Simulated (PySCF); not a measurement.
## Identify the compound

An unknown has the formula C$_{5}$H$_{8}$. Its calculated NMR data are:

1H NMR (400 MHz, computed): δ 5.98 (ddt, J = 17.6, 11.2, 8.0 Hz, 2H), 5.42 (dt, J = 17.6, 1.6 Hz, 2H), 5.28 (dt, J = 11.2, 1.2 Hz, 2H), 2.91 (t of quint, J = 8.0, 1.4 Hz, 2H).

13C{1H} NMR (computed): δ 146.9 (CH, 2C), 122.0 (CH2, 2C), 47.2 (CH2).

Computational details: J couplings at B3LYP/pcJ-1 (without the spin–dipole term), coordinates at the GFN2-xTB level, σ from GIAO-PBE0/pcSseg-1, in PySCF 2.14 (equivalent nuclei averaged, relativity neglected, no solvent, single conformer).

Referencing at the same level of theory: 1H (σref 31.72), 13C (σref 186.93) against TMS.

**Question.** Which of these isomers gave the spectra?
A. C1CC12CC2
B. C=CCC=C
C. C#CCCC

**Answer.** B. 

The formula gives 2 degrees of unsaturation (no ring in the answer). 3 carbon signals for 5 carbons: some carbons are equivalent by symmetry or fast rotation. Carbon types of the structure: 2 × CH, 3 × CH2, which accounts for all hydrogens. δC 146.9: alkene CH; as expected for a trigonal carbon in a double bond. δC 122.0: terminal =CH2 carbon; the olefinic region. δC 47.2: allylic sp3 CH2; a saturated carbon with 2 carbon neighbours and no heteroatom attached. δH 5.42, 5.28: hydrogen on a terminal =CH2 carbon; attached to an sp2 carbon and in the plane of the double bond. δH 2.91: hydrogen on an allylic sp3 CH2; allylic position. The protons at 5.42 and 5.98 share a coupling of 17.6 Hz (vicinal, trans across C=C). The protons at 5.28 and 5.98 share a coupling of 11.2 Hz (vicinal, cis across C=C). The protons at 5.98 and 2.91 share a coupling of 8.0 Hz (vicinal).

The others: C1CC12CC2 would give 2 carbon signals, not 3; C#CCCC would give 5 carbon signals, not 3.

Multiplet labels drop couplings under 1 Hz and merge nearly equal ones. Unscaled 3J(H,H) at this level run about 10 % above measured values. Shifts are as computed. Against solution values, carbons near 30 ppm lie about +3 ppm off and those near 130 ppm about +5 ppm. Of 1211 compounds with measured shifts, 218 miss one by over three times the rms of a fit or turn the order of signals round; such compounds aren't used in these exercises. Couplings across =CH–CH2 type bonds come from one rotamer and its mirror image, and can be 1–2 Hz further off.

Wall time of the runs with 13 atoms in the input: PBE0/pcSseg-1 NMR shielding (3 runs), 8.8 to 12 s each; B3LYP/pcJ-1 indirect spin-spin coupling, 20 s. They ran on one thread (processor not recorded). Each time covers all that its run computed.
